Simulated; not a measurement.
Input file:

```yaml
crystal:
  periodic: [false, false, false]
  atoms:
    - {symbol: C, position_ang: [0.000000, 0.000000, 0.000000]}
    - {symbol: H, position_ang: [1.093152, 0.013897, -0.000233]}
    - {symbol: H, position_ang: [-0.558612, 0.939744, -0.002802]}
    - {symbol: H, position_ang: [-0.534540, -0.953642, 0.003036]}
basis:
  gaussian: {orbitals: def2-TZVP}
total_charge: 1
magnetization: {spin_polarized: false}
correlation: {method: sc_nevpt2, electrons: valence, diis_vectors: 2}
```

```sh
$ dft run in.yaml --threads 1 --pin off --events-out ev --progress --plain --max-ram 2393MiB
```

Q: What does the program do with this input?

A: Refused. The settings were drawn as a stress test.
```
Error: "diis_vectors" apply only to coupled cluster; leave them out
```

Cost: the CCSD(T)/def2-TZVP run behind this (4 atoms in its input) lasted 0.03 s of wall time on one thread of Intel Xeon Platinum 8488C. The host was shared, so the time is rough. The program was a development build.
